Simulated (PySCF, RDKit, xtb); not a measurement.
# Which structure has the formula BSiF?, part 2 of 2

Only the formula BSiF is given. Aim: find the structure of lowest free energy at 298.15 K, then its properties.

xtb, the unnamed code and PySCF; isolated molecules.

## (8) Zero-point energy and free-energy terms

As xtb prints them, at 298.15 K, with its own treatment of low modes:

```
 label        SMILES     spin  lowest mode (cm⁻¹)  zero-point (kcal/mol)  G − E (kcal/mol)
 c240a       FB=[Si]  triplet                 212                    3.2             -12.6
  c901       FB=[Si]  singlet                   0                    2.9             -11.3
c918at  [B][Si][F] ‡  triplet                 130                    2.8             -12.1
```

‡ marks the bonded skeleton alone, with all bonds drawn single: no Lewis structure was assigned that passes a check against the bond lengths.

## (9) Last filter: a higher level

Single points at CCSD(T)/def2-TZVPP on the refined geometries decide the order.

c240a, CCSD(T)/def2-TZVPP:

Contents of job.py:

```python
from pyscf import gto, cc

mol = gto.M(
    atom='''
B     -1.533693    -1.290964    -0.521358
F     -2.484610    -2.137973    -0.683685
Si    -0.119356    -0.039935    -0.282033
''',
    verbose=3,
    spin=2,
    max_memory=3720,
    basis='def2-tzvpp',
)

mf = mol.UHF()
mf.conv_tol = 1e-09
mf.max_cycle = 100
mf.kernel()
if not mf.converged:
    mf = mf.newton().run(mf.mo_coeff, mf.mo_occ)
for _ in range(3):
    mo, _, stable, _ = mf.stability(return_status=True)
    if stable:
        break
    mf.kernel(mf.make_rdm1(mo, mf.mo_occ))

mycc = cc.CCSD(mf, frozen=7)
mycc.kernel()
e_t = mycc.ccsd_t()
e_tot = mycc.e_tot + e_t
print(f'total energy: {e_tot:.8f} hartree')
```

Command:

```sh
OMP_NUM_THREADS=2 python job.py
```

The program printed:

```text
WARN: HOMO -0.110969566080036 >= LUMO -0.110969710624731

converged SCF energy = -413.078047659007  <S^2> = 2.0303675  2S+1 = 3.0201771
<class 'pyscf.scf.uhf.UHF'> wavefunction is stable in the internal stability analysis
E(UCCSD) = -413.4987473849069  E_corr = -0.4206997259000074
UCCSD(T) correction = -0.0168133119249819
total energy: -413.51556070 hartree
```

It took 73 s on 2 threads of Arm Neoverse V2, shared host; peak memory 4 GiB.

## (10) c901 at CCSD(T)/def2-TZVPP

Contents of geometry.xyz:

```xyz
3

B     -0.286744    -1.007115     0.052022
F     -1.011097    -0.812499    -0.991212
Si     0.793791    -1.295221     1.610011
```

Contents of run.py:

```python
# FB=[Si]
from pyscf import gto, cc

mol = gto.Mole()
mol.atom = 'geometry.xyz'
mol.spin = 0
mol.max_memory = 3720
mol.basis = 'def2-tzvpp'
mol.verbose = 3
mol.build()

mf = mol.RHF()
mf.conv_tol = 1e-09
mf.max_cycle = 100
mf.kernel()
if not mf.converged:
    mf = mf.newton().run(mf.mo_coeff, mf.mo_occ)

mycc = cc.CCSD(mf, frozen=7)
mycc.kernel()
e_t = mycc.ccsd_t()
e_final = mycc.e_tot + e_t
print(f'total energy: {e_final:.8f} hartree')
```

Command:

```sh
OMP_NUM_THREADS=2 python run.py
```

The program printed:

```text
converged SCF energy = -413.029235940882
E(CCSD) = -413.4711668166764  E_corr = -0.441930875794321
CCSD(T) correction = -0.018510838894883
total energy: -413.48967766 hartree
```

It took 17 s on 2 threads of Arm Neoverse V2, shared host; peak memory 0.66 GiB.

## (11) Putting it together

Energies in kcal/mol from c240a; G adds the thermal terms to the CCSD(T)/def2-TZVPP energy. The columns left of the relaxed level are at the tight-binding geometries.

```
 label        SMILES     spin  r2SCAN-D4/def2-SVP  PBE0-D3(BJ)/def2-SVP  HF/def2-TZVPP  MP2/def2-TZVPP  CCSD(T)/def2-TZVPP     G  share at equilibrium     T1
 c240a       FB=[Si]  triplet                 0.0                   0.0            0.0             0.0                 0.0   0.0               100.0 %  0.019
  c901       FB=[Si]  singlet                27.7                  22.6           30.6            19.5                16.2  17.5               < 0.1 %  0.018
c918at  [B][Si][F] ‡  triplet                61.5                  56.0           45.5            50.9                46.2  46.7               < 0.1 %  0.041
```

‡ marks the bonded skeleton alone, with all bonds drawn single: no Lewis structure was assigned that passes a check against the bond lengths.

Lowest found: c240a, `FB=[Si]`, a triplet. Bond lengths: B1–F2 1.284 Å, B1–Si3 1.903 Å. Angles: F2–B1–Si3 179.8°.

```xyz
3

B    -1.5337   -1.2910   -0.5214
F    -2.4846   -2.1380   -0.6837
Si   -0.1194   -0.0399   -0.2820
```

## (12) Density, orbitals and dipole (PBE0/def2-TZVPD)

Contents of input.xyz:

```xyz
3

B     -1.533693    -1.290964    -0.521358
F     -2.484610    -2.137973    -0.683685
Si    -0.119356    -0.039935    -0.282033
```

Contents of calc.py:

```python
# FB=[Si]
import pyscf.grad
from pyscf import gto, dft

mol = gto.M(
    atom='input.xyz',
    max_memory=3720,
    verbose=3,
    spin=2,
    basis='def2-tzvpd',
    charge=0,
)

mf = dft.UKS(mol)
mf.xc = 'pbe0'
mf = mf.density_fit(auxbasis='def2-universal-jkfit')
mf.conv_tol = 1e-09
mf.max_cycle = 100
mf.grids.level = 3
mf.kernel()
if not mf.converged:
    mf = mf.newton().run(mf.mo_coeff, mf.mo_occ)
for _ in range(3):
    mo, _, stable, _ = mf.stability(return_status=True)
    if stable:
        break
    mf.kernel(mf.make_rdm1(mo, mf.mo_occ))

e_tot = mf.e_tot
print('E(%s) = %.9f' % ('PBE0', e_tot))
grad = mf.Gradients().kernel()
mf.analyze()
```

Command:

```sh
OMP_NUM_THREADS=2 python calc.py
```

The program printed:

```text
WARN: HOMO -0.175050603649956 >= LUMO -0.175050759000249

converged SCF energy = -413.932392816843  <S^2> = 2.0110802  2S+1 = 3.0073777
<class 'pyscf.df.df_jk.DFUKS'> wavefunction is stable in the internal stability analysis
E(PBE0) = -413.932392817
--------------- DFUKS gradients ---------------
         x                y                z
0 B     0.0002506951     0.0004001444     0.0000877227
1 F    -0.0026070459    -0.0020575364    -0.0004329873
2 Si     0.0020672350     0.0017711151     0.0003345760
----------------------------------------------
**** MO energy ****
                             alpha | beta                alpha | beta
MO #1   energy= -66.2641689542718  | -66.2600881677774  occ= 1 | 1
MO #2   energy= -24.8452453133225  | -24.8425575905644  occ= 1 | 1
MO #3   energy= -6.88654619483915  | -6.88025533145946  occ= 1 | 1
MO #4   energy= -5.34060517465758  | -5.33603198735858  occ= 1 | 1
MO #5   energy= -3.67666092654772  | -3.66788876478899  occ= 1 | 1
MO #6   energy= -3.67665975551613  | -3.66729165505336  occ= 1 | 1
MO #7   energy= -3.66941439208431  | -3.667290939466    occ= 1 | 1
MO #8   energy= -1.31560227260428  | -1.31017024551767  occ= 1 | 1
MO #9   energy= -0.630367084263639 | -0.622007775300965 occ= 1 | 1
MO #10  energy= -0.541951040128488 | -0.528133144950652 occ= 1 | 1
MO #11  energy= -0.539393252861543 | -0.528132498898409 occ= 1 | 1
MO #12  energy= -0.539390279644341 | -0.486368003090436 occ= 1 | 1
MO #13  energy= -0.303475204125029 | -0.278269552315805 occ= 1 | 1
MO #14  energy= -0.234055817993493 | -0.109534701394057 occ= 1 | 0
MO #15  energy= -0.234055627422551 | -0.109534668617602 occ= 1 | 0
MO #16  energy= -0.0290498933749248 | 0.00250914200351982 occ= 0 | 0
MO #17  energy= -0.0290456404063985 | 0.0146946750239817 occ= 0 | 0
MO #18  energy= -0.0117053565383436 | 0.0146970238558173 occ= 0 | 0
MO #19  energy= 0.0355701067097642 | 0.0426510921952398 occ= 0 | 0
MO #20  energy= 0.0460347450509554 | 0.0650861655647784 occ= 0 | 0
MO #21  energy= 0.0752916091069952 | 0.101319177538655  occ= 0 | 0
MO #22  energy= 0.0752916785448964 | 0.101319486789093  occ= 0 | 0
MO #23  energy= 0.0909312446591274 | 0.106213431216706  occ= 0 | 0
MO #24  energy= 0.090931552813383  | 0.106213523510915  occ= 0 | 0
MO #25  energy= 0.0980323810573193 | 0.107314791279013  occ= 0 | 0
MO #26  energy= 0.120562552055746  | 0.128622086528682  occ= 0 | 0
MO #27  energy= 0.120569522018737  | 0.135762323076787  occ= 0 | 0
[... 80 lines of this table left out ...]
MO #108 energy= 6.94272063609324   | 6.94635367481963   occ= 0 | 0
MO #109 energy= 6.94273787945933   | 6.94637058392051   occ= 0 | 0
MO #110 energy= 7.17620894370022   | 7.17950455352541   occ= 0 | 0
MO #111 energy= 7.1762161869322    | 7.17951158122397   occ= 0 | 0
MO #112 energy= 7.26559842835092   | 7.26875296946017   occ= 0 | 0
MO #113 energy= 8.44678774587366   | 8.45526423757657   occ= 0 | 0
MO #114 energy= 8.44694056662525   | 8.45541563408124   occ= 0 | 0
MO #115 energy= 8.80298644636363   | 8.80809215741984   occ= 0 | 0
MO #116 energy= 8.8029945493088    | 8.80809975712303   occ= 0 | 0
MO #117 energy= 8.98053154553304   | 8.98384436085363   occ= 0 | 0
MO #118 energy= 10.863763531946    | 10.8761210196166   occ= 0 | 0
MO #119 energy= 14.6607716062179   | 14.6703031392145   occ= 0 | 0
MO #120 energy= 57.884910744276    | 57.8872894776642   occ= 0 | 0

To work with the spin densities directly, `use mulliken_meta_spin()` only printing them here.

 ** Mulliken spin pop alpha/beta on meta-lowdin orthogonal AOs **
 ** Mulliken Spin Density (per atom)  **
spin density of  0 B =      0.69081
spin density of  1 F =      0.06371
spin density of  2 Si =      1.24547
 ** Mulliken pop alpha/beta on meta-lowdin orthogonal AOs **
 ** Mulliken atomic charges   ( Nelec_alpha | Nelec_beta ) **
charge of  0B =      0.20326  (     2.74378      2.05296 )
charge of  1F =     -0.20054  (     4.63213      4.56841 )
charge of  2Si =     -0.00272  (     7.62410      6.37862 )
Dipole moment(X, Y, Z, Debye): -0.57410, -0.50745, -0.09706
```

It took 35 s on 2 threads of Arm Neoverse V2, shared host; peak memory 0.8 GiB.

## (13) Electronic excitations (TD-CAM-B3LYP/def2-SVPD)

Contents of calc.py:

```python
from pyscf import gto, dft, tdscf

mol = gto.M(
    atom=[
    ('B', (-1.533693, -1.290964, -0.521358)),
    ('F', (-2.484610, -2.137973, -0.683685)),
    ('Si', (-0.119356, -0.039935, -0.282033)),
],
    verbose=3,
    max_memory=3720,
    basis='def2-svpd',
    spin=2,
    charge=0,
)

myscf = dft.UKS(mol, xc='cam-b3lyp')
myscf = myscf.density_fit(auxbasis='def2-universal-jkfit')
myscf.max_cycle = 100
myscf.grids.level = 2
myscf.kernel()
if not myscf.converged:
    myscf = myscf.newton().run(myscf.mo_coeff, myscf.mo_occ)

etot = myscf.e_tot
print(f'total energy: {etot:.8f} hartree')

td = tdscf.TDA(myscf)
td.nstates = 5
td.kernel()
td.analyze()
roots = td.e * 27.211386
osc = td.oscillator_strength()
print('state   eV      nm      f')
for i, (w, f) in enumerate(zip(roots, osc), 1):
    print('%3d %9.4f %8.1f %9.5f' % (i, w, 1239.842 / w, f))
```

Command:

```sh
OMP_NUM_THREADS=2 python calc.py
```

The program printed:

```text
WARN: HOMO -0.158584983209657 >= LUMO -0.158585025926121

converged SCF energy = -413.902114596012  <S^2> = 2.0071186  2S+1 = 3.004742
total energy: -413.90211460 hartree
Excitation energies (eV)
[2.58967228 2.58969804 3.43198171 3.43198496 3.5817964 ]

** Excitation energies and oscillator strengths **
state   eV      nm      f
  1    2.5897    478.8   0.00328
  2    2.5897    478.8   0.00328
  3    3.4320    361.3   0.00000
  4    3.4320    361.3   0.00000
  5    3.5818    346.2   0.00000
```

Wall time 17 s (2 threads of Arm Neoverse V2, shared host); peak memory 0.27 GiB.

The roots found:

```
excited state  energy (eV)  strength
            1        2.590    0.0033
            2        2.590    0.0033
            3        3.432    0.0000
            4        3.432    0.0000
            5        3.582    0.0000
```

## (14) The cation at the same geometry (PBE0/def2-TZVPD)

Contents of input.py:

```python
from pyscf import gto, dft

mol = gto.Mole()
mol.atom = [
    ('B', (-1.533693, -1.290964, -0.521358)),
    ('F', (-2.484610, -2.137973, -0.683685)),
    ('Si', (-0.119356, -0.039935, -0.282033)),
]
mol.spin = 1
mol.verbose = 3
mol.max_memory = 3720
mol.basis = 'def2-tzvpd'
mol.charge = 1
mol.build()

ks = dft.UKS(mol)
ks.xc = 'pbe0'
ks = ks.density_fit(auxbasis='def2-universal-jkfit')
ks.grids.level = 3
ks.conv_tol = 1e-09
ks.max_cycle = 100
ks.kernel()
if not ks.converged:
    ks = ks.newton().run(ks.mo_coeff, ks.mo_occ)
for _ in range(3):
    mo, _, stable, _ = ks.stability(return_status=True)
    if stable:
        break
    ks.kernel(ks.make_rdm1(mo, ks.mo_occ))

energy = ks.e_tot
print('E = %.10f Eh' % energy)
```

Command:

```sh
OMP_NUM_THREADS=2 python input.py
```

The program printed:

```text
WARN: HOMO -0.175050759000251 >= LUMO -0.175050759000249

converged SCF energy = -413.613755086257  <S^2> = 0.75566621  2S+1 = 2.0056582
<class 'pyscf.df.df_jk.DFUKS'> wavefunction is stable in the internal stability analysis
E = -413.6137550863 Eh
```

Wall time 33 s (2 threads of Arm Neoverse V2, shared host); peak memory 0.42 GiB.

## (15) The anion at the same geometry (PBE0/def2-TZVPD)

Contents of geometry.xyz:

```xyz
3
BFSi
B     -1.533693    -1.290964    -0.521358
F     -2.484610    -2.137973    -0.683685
Si    -0.119356    -0.039935    -0.282033
```

Contents of job.py:

```python
from pyscf import gto, dft

mol = gto.M(
    atom='geometry.xyz',
    basis='def2-tzvpd',
    verbose=3,
    max_memory=3720,
    charge=-1,
    spin=1,
)

mf = dft.UKS(mol)
mf.xc = 'pbe0'
mf = mf.density_fit(auxbasis='def2-universal-jkfit')
mf.grids.level = 3
mf.max_cycle = 100
mf.conv_tol = 1e-09
mf.kernel()
if not mf.converged:
    mf = mf.newton().run(mf.mo_coeff, mf.mo_occ)
for _ in range(3):
    mo, _, stable, _ = mf.stability(return_status=True)
    if stable:
        break
    mf.kernel(mf.make_rdm1(mo, mf.mo_occ))

e_final = mf.e_tot
print('E(%s) = %.9f' % ('PBE0', e_final))
```

Command:

```sh
OMP_NUM_THREADS=2 python job.py
```

The program printed:

```text
WARN: HOMO -0.175050603649956 >= LUMO -0.175050603649958

converged SCF energy = -413.974104864005  <S^2> = 0.75566537  2S+1 = 2.0056574
<class 'pyscf.df.df_jk.DFUKS'> wavefunction is stable in the internal stability analysis
E(PBE0) = -413.974104864
```

Wall time 35 s (2 threads of Arm Neoverse V2, shared host); peak memory 0.41 GiB.

## (16) Polarisability (PBE0/def2-SVPD)

Contents of calc.py:

```python
# FB=[Si]
import numpy
from pyscf import gto, dft
from pyscf.prop.polarizability import uks

mol = gto.Mole()
mol.atom = 'B -1.533693 -1.290964 -0.521358; F -2.484610 -2.137973 -0.683685; Si -0.119356 -0.039935 -0.282033'
mol.spin = 2
mol.basis = 'def2-svpd'
mol.charge = 0
mol.max_memory = 3720
mol.verbose = 3
mol.build()

calc0 = dft.UKS(mol, xc='pbe0')
calc0 = calc0.density_fit(auxbasis='def2-universal-jkfit')
calc0.max_cycle = 100
calc0.grids.level = 3
calc0.kernel()
if not calc0.converged:
    calc0 = calc0.newton().run(calc0.mo_coeff, calc0.mo_occ)

e_final = calc0.e_tot
print('E(%s) = %.9f' % ('PBE0', e_final))
pol = uks.Polarizability(calc0)
alpha = pol.polarizability()
print('isotropic polarizability %.4f bohr^3' % (numpy.trace(alpha) / 3))
alpha_w = pol.polarizability_with_freq(freq=0.0773)
```

Command:

```sh
OMP_NUM_THREADS=2 python calc.py
```

The program printed:

```text
WARN: HOMO -0.175058826071168 >= LUMO -0.175058977845946

converged SCF energy = -413.689584724898  <S^2> = 2.0112849  2S+1 = 3.0075138
E(PBE0) = -413.689584725
isotropic polarizability 52.9316 bohr^3
```

Run time: 15 s. Hardware: 2 threads of Arm Neoverse V2, shared host; peak memory 0.31 GiB.

## (17) The singlet at the same geometry (PBE0/def2-TZVPD)

Contents of calc.py:

```python
from pyscf import gto, dft

mol = gto.Mole()
mol.atom = '''
B   -1.533693  -1.290964  -0.521358
F   -2.484610  -2.137973  -0.683685
Si  -0.119356  -0.039935  -0.282033
'''
mol.basis = 'def2-tzvpd'
mol.verbose = 3
mol.max_memory = 3720
mol.build()

myscf = dft.RKS(mol, xc='pbe0')
myscf = myscf.density_fit(auxbasis='def2-universal-jkfit')
myscf.max_cycle = 100
myscf.conv_tol = 1e-09
myscf.grids.level = 3
myscf.kernel()
if not myscf.converged:
    myscf = myscf.newton().run(myscf.mo_coeff, myscf.mo_occ)

e_final = myscf.e_tot
print('Final energy', e_final)
```

Command:

```sh
OMP_NUM_THREADS=2 python calc.py
```

The program printed:

```text
converged SCF energy = -413.89577705643
Final energy -413.8957770564304
```

Run time: 2.4 s. Hardware: 2 threads of Arm Neoverse V2, shared host; peak memory 0.35 GiB.

## (18) Stability of the SCF solution (PBE0/def2-SVP)

Contents of run.py:

```python
from pyscf import gto, dft

mol = gto.M(
    atom='B -1.533693 -1.290964 -0.521358; F -2.484610 -2.137973 -0.683685; Si -0.119356 -0.039935 -0.282033',
    verbose=3,
    basis='def2-svp',
    spin=2,
    max_memory=3720,
)

mf = dft.UKS(mol)
mf.xc = 'pbe0'
mf = mf.density_fit(auxbasis='def2-universal-jkfit')
mf.grids.level = 3
mf.max_cycle = 100
mf.kernel()
if not mf.converged:
    mf = mf.newton().run(mf.mo_coeff, mf.mo_occ)

energy = mf.e_tot
print('E = %.10f Eh' % energy)
mo_i, mo_e, stable_i, stable_e = mf.stability(internal=True, external=True, return_status=True)
print('stable: internal', stable_i, 'external', stable_e)
```

Command:

```sh
OMP_NUM_THREADS=2 python run.py
```

The program printed:

```text
WARN: HOMO -0.174690834404845 >= LUMO -0.174690974397645

converged SCF energy = -413.681247248722  <S^2> = 2.0103321  2S+1 = 3.0068802
E = -413.6812472487 Eh
<class 'pyscf.df.df_jk.DFUKS'> wavefunction is stable in the internal stability analysis
<class 'pyscf.df.df_jk.DFUKS'> wavefunction is stable in the real -> complex stability analysis
<class 'pyscf.df.df_jk.DFUKS'> wavefunction has an UHF/UKS -> GHF/GKS instability
stable: internal True external False
```

Run time: 8.7 s. Hardware: 2 threads of Arm Neoverse V2, shared host; peak memory 0.29 GiB.

The stability test raises a flag; for an open shell a flag towards a general spinor solution can be the free rotation of the spin.

## (19) What came out

The summary covers parts 1 to 2.

```
                                  quantity                                                                                                               value
                    lowest structure found                                                                                                    FB=[Si], triplet
                             next finalist                                                                         FB=[Si], singlet, 17.5 kcal/mol higher in G
 share at equilibrium, among the finalists                                                                                                             100.0 %
                                    funnel  6 starts, 3 minima at GFN2-xTB from these starts (4 with those found later), 4 screening runs, 3 relaxed, 3 ranked
lowest excitation (TD-CAM-B3LYP/def2-SVPD)                                                                                                 2.59 eV (f = 0.003)
```

**Reading.** The lowest structure found is `FB=[Si]`. The margin of 17.5 kcal/mol over the next finalist is beyond the usual error of the last level; it says nothing of structures that weren't ranked. r2SCAN-D4/def2-SVP, PBE0-D3(BJ)/def2-SVP, HF/def2-TZVPP and MP2/def2-TZVPP already put its bonding pattern lowest among the structures in one piece. The closed-shell singlet of the same pattern is poorly described by one determinant, so the gap to it is too large. The stability test raises a flag; for an open shell a flag towards a general spinor solution can be the free rotation of the spin. The search is not exhaustive (a finite list of starts, one conformer a finalist), so a lower isomer can't be ruled out.
